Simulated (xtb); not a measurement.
FLi, triplet, at the geometry of the source list (GFN-xTB shapes and energies of metal compounds can be far from the true ones) (a higher spin typed on purpose: for a closed-shell molecule this is an excited state).

Input for xtb:
```
$ xtb mol.xyz --gfn 2 --uhf 2 --json

# file mol.xyz
2

Li    -0.40640000    -0.33510000    -0.54900000
F      0.40640000     0.33510000     0.54900000
```

### Question
What does this run give for the dipole moment, total energy, partial charges in atom order?

### Answer

```yaml
dipole_moment: 4.60 D
total_energy: -4.7800 Eh
partial_charges_in_atom_order: Li1 -0.09, F2 0.09
```
